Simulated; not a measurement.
**Molecular dynamics of CH4NSi, charge -1**

Input file:

```yaml
crystal:
  periodic: [false, false, false]
  atoms:
    - { symbol: "N", position_ang: [-0.987056, -1.966719, 0.317971] }
    - { symbol: C, position_ang: [-0.028852, -1.210213, -0.056994] }
    - { symbol: Si, position_ang: [0.355036, 0.763833, -0.113189] }
    - { symbol: H, position_ang: [-1.833916, -1.502783, 0.7099] }
    - { symbol: H, position_ang: [0.756889, 0.856174, -1.584442] }
    - { symbol: H, position_ang: [0.040902, 2.327473, 0.10983] }
    - { symbol: H, position_ang: [1.696997, 0.732245, 0.616934] }
total_charge: -1
basis:
  gaussian: { orbitals: "6-31G*" }
hamiltonian:
  xc: revpbe
  dispersion: d4
md:
  timestep: 2.5
  n_steps: 120
  ensemble: nvt_nose_hoover
  temperature: 700.0
  initial_velocities: maxwell_boltzmann
  seed: 225365
  nose_hoover: { tau: 100.0, chain_length: 1 }
scf:
  lower_state_search: "off"
```

Command:

```bash
$ dft run input.yaml --threads 1 --pin off --max-ram 2048MiB --backend cpu --events-out ev --progress --plain --runs-dir out
```

It starts from a relaxed structure.

Output, in part (step lines, the closing report, with atoms numbered from 0):

```
md step     0: t =     0.00 fs  T =   700.0 K  F+E_penalty+E_count = -10465.06599317 eV  E_kin = 0.452410 eV  conserved = -10464.61358317 eV  (16 SCF iters)
[... lines left out ...]
Total energy: -10464.16240939 eV, -384.5508756810 hartree
Atom 0 at    -0.147638    -2.284103     0.145209 Å, force     0.007439     0.008322    -0.002459 eV/Å
Atom 1 at     0.156805    -1.147274    -0.066629 Å, force     0.002178    -0.006839    -0.001116 eV/Å
Atom 2 at     0.390044     0.680156    -0.123561 Å, force     0.003017    -0.004404     0.002522 eV/Å
Atom 3 at   -15.696644     4.702295     3.204712 Å, force    -0.010730     0.004217     0.002107 eV/Å
Atom 4 at     0.023934     1.121697    -1.514957 Å, force    -0.000116    -0.001176     0.000746 eV/Å
Atom 5 at    -0.362568     1.643346     0.796367 Å, force     0.000384    -0.000467    -0.000676 eV/Å
Atom 6 at     1.844111     0.937539     0.170554 Å, force    -0.002171     0.000347    -0.001125 eV/Å
Dipole moment:     8.564892    -2.119875    -1.789345 e Å
```

The steps, from the saved trajectory:

```json
{"time (fs)": "0.0", "T (K)": "700", "potential energy less start (eV)": "0.000", "conserved less start (meV/atom)": "0.00"}
{"time (fs)": "10.0", "T (K)": "339", "potential energy less start (eV)": "0.249", "conserved less start (meV/atom)": "2.20"}
{"time (fs)": "20.0", "T (K)": "366", "potential energy less start (eV)": "0.298", "conserved less start (meV/atom)": "11.19"}
{"time (fs)": "30.0", "T (K)": "463", "potential energy less start (eV)": "0.334", "conserved less start (meV/atom)": "24.60"}
{"time (fs)": "40.0", "T (K)": "941", "potential energy less start (eV)": "0.655", "conserved less start (meV/atom)": "113.17"}
{"time (fs)": "50.0", "T (K)": "5049", "potential energy less start (eV)": "3.238", "conserved less start (meV/atom)": "858.43"}
{"time (fs)": "60.0", "T (K)": "22281", "potential energy less start (eV)": "2.221", "conserved less start (meV/atom)": "3000.83"}
{"time (fs)": "70.0", "T (K)": "9909", "potential energy less start (eV)": "1.456", "conserved less start (meV/atom)": "3000.22"}
{"time (fs)": "80.0", "T (K)": "3253", "potential energy less start (eV)": "1.243", "conserved less start (meV/atom)": "3001.20"}
{"time (fs)": "90.0", "T (K)": "1071", "potential energy less start (eV)": "1.042", "conserved less start (meV/atom)": "2999.94"}
{"time (fs)": "100.0", "T (K)": "339", "potential energy less start (eV)": "0.981", "conserved less start (meV/atom)": "2998.38"}
{"time (fs)": "110.0", "T (K)": "118", "potential energy less start (eV)": "0.963", "conserved less start (meV/atom)": "2998.42"}
{"time (fs)": "120.0", "T (K)": "52", "potential energy less start (eV)": "0.938", "conserved less start (meV/atom)": "2998.35"}
{"time (fs)": "130.0", "T (K)": "23", "potential energy less start (eV)": "0.928", "conserved less start (meV/atom)": "2998.16"}
{"time (fs)": "140.0", "T (K)": "17", "potential energy less start (eV)": "0.917", "conserved less start (meV/atom)": "2998.10"}
{"time (fs)": "150.0", "T (K)": "8", "potential energy less start (eV)": "0.913", "conserved less start (meV/atom)": "2998.11"}
{"time (fs)": "160.0", "T (K)": "5", "potential energy less start (eV)": "0.910", "conserved less start (meV/atom)": "2998.08"}
{"time (fs)": "170.0", "T (K)": "4", "potential energy less start (eV)": "0.908", "conserved less start (meV/atom)": "2998.07"}
{"time (fs)": "180.0", "T (K)": "1", "potential energy less start (eV)": "0.907", "conserved less start (meV/atom)": "2998.07"}
{"time (fs)": "190.0", "T (K)": "1", "potential energy less start (eV)": "0.907", "conserved less start (meV/atom)": "2998.07"}
{"time (fs)": "200.0", "T (K)": "1", "potential energy less start (eV)": "0.907", "conserved less start (meV/atom)": "2998.06"}
{"time (fs)": "210.0", "T (K)": "1", "potential energy less start (eV)": "0.906", "conserved less start (meV/atom)": "2998.06"}
{"time (fs)": "220.0", "T (K)": "0", "potential energy less start (eV)": "0.906", "conserved less start (meV/atom)": "2998.06"}
{"time (fs)": "230.0", "T (K)": "0", "potential energy less start (eV)": "0.906", "conserved less start (meV/atom)": "2998.06"}
{"time (fs)": "240.0", "T (K)": "0", "potential energy less start (eV)": "0.905", "conserved less start (meV/atom)": "2998.06"}
{"time (fs)": "250.0", "T (K)": "0", "potential energy less start (eV)": "0.905", "conserved less start (meV/atom)": "2998.06"}
{"time (fs)": "260.0", "T (K)": "0", "potential energy less start (eV)": "0.905", "conserved less start (meV/atom)": "2998.06"}
{"time (fs)": "270.0", "T (K)": "0", "potential energy less start (eV)": "0.905", "conserved less start (meV/atom)": "2998.06"}
{"time (fs)": "280.0", "T (K)": "0", "potential energy less start (eV)": "0.904", "conserved less start (meV/atom)": "2998.06"}
{"time (fs)": "290.0", "T (K)": "0", "potential energy less start (eV)": "0.904", "conserved less start (meV/atom)": "2998.06"}
{"time (fs)": "300.0", "T (K)": "1", "potential energy less start (eV)": "0.904", "conserved less start (meV/atom)": "2998.06"}
```

All steps were run. The conserved energy changed by up to 3000 meV per atom, so the integration failed: the time step of 2.5 fs is too long for the fastest motions that this run met, and the later frames carry no physical meaning.

Parted: N1–H4 1.04 → 17.32 Å. It ends as CH3NSi + H (total charge -1). Pairs count as bonded within 1.25 times the sum of covalent radii (0.12 Å more for H–H).

Last frame:

```xyz
7
Properties=species:S:1:pos:R:3
N -0.148 -2.284 0.145
C 0.157 -1.147 -0.067
Si 0.390 0.680 -0.124
H -15.697 4.702 3.205
H 0.024 1.122 -1.515
H -0.363 1.643 0.796
H 1.844 0.938 0.171
```

Run time: 2.6 min on 1 thread of Arm Neoverse N1, with other jobs on the host, peak memory 0.22 GiB.
